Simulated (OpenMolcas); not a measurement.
**C2H5B (SMILES B[C]C) at 3 levels**

Wanted: a comparison of 3 runs (UB3LYP/6-31G*, UPBE0/def2-SVP, ROMP2/def2-SVPD) of C2H5B. 

The results are computed with OpenMolcas 26.06.

2 further runs of the same task are left out: 2 set aside as unsound or not needed.

### Step 1. The structure to begin with

The species is C2H5B (8 atoms), meant as a triplet with charge 0. SMILES: `B[C]C`. Geometry: relaxed at GFN2-xTB.

Bond lengths: B1–C2 1.465 Å, C2–C3 1.439 Å, B1–H4 1.176 Å, B1–H5 1.183 Å, C3–H6 1.100 Å, C3–H7 1.096 Å, C3–H8 1.096 Å. Angles: B1–C2–C3 151.7°, C2–B1–H4 121.6°, C2–B1–H5 120.4°, C2–C3–H6 113.0°, C2–C3–H7 109.6°, C2–C3–H8 111.2°, H4–B1–H5 118.0°, H6–C3–H7 107.7°, H6–C3–H8 108.2°, H7–C3–H8 106.8°.

### Step 2. Energy and gradient at UB3LYP/6-31G(d) (Cartesian functions) (run 1)

File run.inp:

```
&GATEWAY
  BasLib=$CurrDir
  Coord
  8
  angstrom
  B       -0.914510       0.882590      -0.947350
  C       -0.207300      -0.217660      -0.286340
  C        0.690410      -0.725130       0.716830
  H       -1.627420       0.694220      -1.863460
  H       -0.781470       1.994140      -0.565440
  H        0.887250      -0.003600       1.522990
  H        1.651170      -0.979070       0.255000
  H        0.301870      -1.645470       1.167750
  Basis=6-31Gs
  Group=NoSym

&SEWARD
  GridInput
  Grid=UltraFine
  End of Grid

&SCF
  UHF
  Spin=3
  KSDFT=B3LYP
  Thresholds=1e-10 1e-07 1e-07 1e-05
  PrOrbitals=1 2

&ALASKA
```

The basis set 6-31G* is read from a file made from the Basis Set Exchange's data (not shown).

Started as:

```console
$ export MOLCAS_MEM=1860
$ pymolcas run.inp > run.log
```

Standard output:

```text
--- Start Module: gateway ---
[...]
--- Stop Module: gateway /rc=_RC_ALL_IS_WELL_ ---
[...]
      Basis functions           55
[...]
--- Start Module: scf ---
[...]
       Convergence after  18 Iterations
[...]
::    Total KS-DFT energy                            -103.9429227983
[...]
      Total spin, S                                     1.0018860175
[...]
      Total electronic charge=   22.000000
      Total            charge=   -0.000000
[...]
      Dipole Moment (debye):
      Origin of the operator (angstrom)=   -0.0958   -0.0384   -0.1184
                   X=  1.2244E+00               Y= -9.9635E-01               Z=  1.2270E+00           Total=  1.9993E+00
      Quadrupole Moment (debye*angstrom):
[...]
 *              Molecular gradients               *
 **************************************************
  Irreducible representation: a
 ------------------------------------------------------------------------------------------
                              X                       Y                       Z
 ------------------------------------------------------------------------------------------
  B1                3.54562139185610E-03   -7.42837516191397E-03    2.65453466086862E-03
  C2               -6.52913966529112E-04    1.14104987992110E-02    1.43187516154897E-03
  C3               -2.45406064841625E-03    9.87197628045777E-04   -4.81758460686166E-03
  H4                6.83617376728107E-03    2.09762804402325E-03    9.06997252231556E-03
  H5               -1.02934767130780E-03   -1.06125335681919E-02   -3.55378507215165E-03
  H6               -1.40901482255174E-03   -1.22928830039526E-03   -2.43734135670248E-03
  H7               -4.40393702703634E-03    1.80298682238256E-03    3.20311096448922E-05
  H8               -4.32521023281174E-04    2.97188573681728E-03   -2.37970241866159E-03
[...]
```

It took 34 s on 1 thread of Arm Neoverse V1, shared host; peak memory 0.39 GiB.

### Step 3. Energy and forces at UPBE0/def2-SVP (run 2)

File mol.inp:

```
&GATEWAY
 BasLib
 $CurrDir
 Coord
 8
 bohr
 B     -1.72817344     1.66785338    -1.79023204
 C     -0.39174023    -0.41131779    -0.54110418
 C      1.30468581    -1.37029710     1.35461238
 H     -3.07537809     1.31188567    -3.52142904
 H     -1.47676427     3.76837845    -1.06852674
 H      1.67665950    -0.00680301     2.87803399
 H      3.12025909    -1.85017416     0.48188016
 H      0.57045163    -3.10948765     2.20672768
 Basis
 def2-SVP
 Group
 NoSym

&SEWARD
 GridInput
 Grid=UltraFine
 End of Grid

&SCF
 UHF
 Spin
 3
 KSDFT
 PBE0
 Thresholds
 1e-10 1e-07 1e-07 1e-05
 PrOrbitals
 1 2

&ALASKA
```

The basis set def2-SVP is read from a file made from the Basis Set Exchange's data (not shown).

Started as:

```console
$ export MOLCAS_MEM=1860
$ pymolcas mol.inp > mol.log
```

Standard output:

```text
--- Start Module: gateway ---
[...]
--- Stop Module: gateway /rc=_RC_ALL_IS_WELL_ ---
[...]
      Basis functions           67
[...]
--- Start Module: scf ---
[...]
       Convergence after  18 Iterations
[...]
::    Total KS-DFT energy                            -103.7194807204
[...]
      Total spin, S                                     1.0024022405
[...]
      Total electronic charge=   22.000000
      Total            charge=   -0.000000
[...]
      Dipole Moment (debye):
      Origin of the operator (angstrom)=   -0.0958   -0.0384   -0.1184
                   X=  1.2536E+00               Y= -9.6082E-01               Z=  1.2612E+00           Total=  2.0212E+00
      Quadrupole Moment (debye*angstrom):
[...]
 *              Molecular gradients               *
 **************************************************
  Irreducible representation: a
 ------------------------------------------------------------------------------------------
                              X                       Y                       Z
 ------------------------------------------------------------------------------------------
  B1                1.87962018383336E-03   -4.99264372942854E-03    1.08682462948995E-03
  C2               -4.67811282844011E-03    1.49605968464601E-02   -2.63080991363940E-03
  C3                1.27801451207210E-03   -1.53181058292073E-03   -1.49585249779705E-03
  H4                1.06379156595711E-02    3.28152660092434E-03    1.39822141836528E-02
  H5               -1.93436716578139E-03   -1.61007292000539E-02   -5.72060069575187E-03
  H6               -1.58320586542637E-03   -3.37128804721276E-03   -4.01250520592633E-03
  H7               -6.48424211065324E-03    2.35583139705708E-03    1.78195351587962E-03
  H8                8.84377614826626E-04    5.39851671514802E-03   -2.99122401594198E-03
[...]
```

It took 39 s on 1 thread of Arm Neoverse V1, shared host; peak memory 0.41 GiB.

### Step 4. A single-point energy at ROMP2/def2-SVPD (RICD fitting) (run 3)

File run.inp:

```
* C2H5B ROMP2

&GATEWAY
 BasLib
 $CurrDir
 Coord
 8
 angstrom
 B       -0.914510       0.882590      -0.947350
 C       -0.207300      -0.217660      -0.286340
 C        0.690410      -0.725130       0.716830
 H       -1.627420       0.694220      -1.863460
 H       -0.781470       1.994140      -0.565440
 H        0.887250      -0.003600       1.522990
 H        1.651170      -0.979070       0.255000
 H        0.301870      -1.645470       1.167750
 Basis
 def2-SVPD
 Group
 NoSym
 RICD
 aCD

&SEWARD

&SCF
 UHF
 Spin
 3
 PrOrbitals
 1

&RASSCF
 FileOrb
 $Project.UnaOrb
 Spin
 3
 Nactel
 2 0 0
 Inactive
 10
 Ras2
 2
 OutOrbitals
 Canonical
 OrbListing
 Nothing

&CASPT2
 IPEA
 0.0
 Frozen
 3
```

The basis set def2-SVPD is read from a file made from the Basis Set Exchange's data (not shown).

Started as:

```console
$ export MOLCAS_MEM=1860
$ pymolcas run.inp > run.log
```

Standard output:

```text
--- Start Module: gateway ---
[...]
--- Stop Module: gateway /rc=_RC_ALL_IS_WELL_ ---
[...]
      Basis functions          100
[...]
       Convergence after  17 Iterations
[...]
::    Total SCF energy                               -103.1597794747
[...]
      Total spin, S                                     1.0063285029
[...]
--- Start Module: rasscf ---
[...]
      Number of active orbitals                  2
[...]
      Spin quantum number                      1.0
[...]
      Active orbitals                            2
[...]
      Number of CSFs                             1
[...]
      Number of root(s) required                 1
[...]
      Convergence after 10 iterations
[...]
      printout of CI-coefficients larger than  0.05 for root  1
      energy=    -103.153003
      conf/sym  11     Coeff  Weight
             1  uu   1.00000 1.00000
      Natural orbitals and occupation numbers for root  1
      sym 1:   1.000000   1.000000
      ************************************************************************************************************************
      *                                                    Final results                                                     *
[...]
::    RASSCF root number  1 Total energy:   -103.15300295
[...]
      Total electronic charge=   22.000000
      Total            charge=   -0.000000
[...]
      Dipole Moment (debye):
      Origin of the operator (angstrom)=   -0.0958   -0.0384   -0.1184
                   X=  9.8929E-01               Y= -7.6767E-01               Z=  1.0154E+00           Total=  1.6122E+00
      Quadrupole Moment (debye*angstrom):
[...]
--- Stop Module: rasscf /rc=_RC_ALL_IS_WELL_ ---
[...]
      E2 (Variational):          -0.3429412630
      Total energy:            -103.4959442083
[...]
      Reference weight:           0.88453
[...]
::    CASPT2 Root  1     Total energy:   -103.49594421
[...]
```

Wall time 11 s (1 thread of Arm Neoverse V1, shared host); peak memory 0.24 GiB.

### Step 5. All runs side by side

| run | level | Cartesian functions | integral approximation | energy (Eh) | dipole moment (D) | HOMO energy (eV) | LUMO energy (eV) | wall time |
| --- | --- | --- | --- | --- | --- | --- | --- | --- |
| 1 | UB3LYP/6-31G* (Cartesian functions) | yes | none | -103.942923 | 2.00 | -5.57 | -3.21 | 34 s |
| 2 | UPBE0/def2-SVP | no | none | -103.719481 | 2.02 | -6.08 | -3.10 | 39 s |
| 3 | ROMP2/def2-SVPD (RICD fitting) | no | RICD aCD | -103.495944 | – | – | – | 11 s |

### Step 6. Results

```
           quantity          value
run 3: total energy  -103.49594 Eh
```

What this shows: Totals of different functionals can't be ranked against each other. All runs together took 83 s, the longest 39 s.
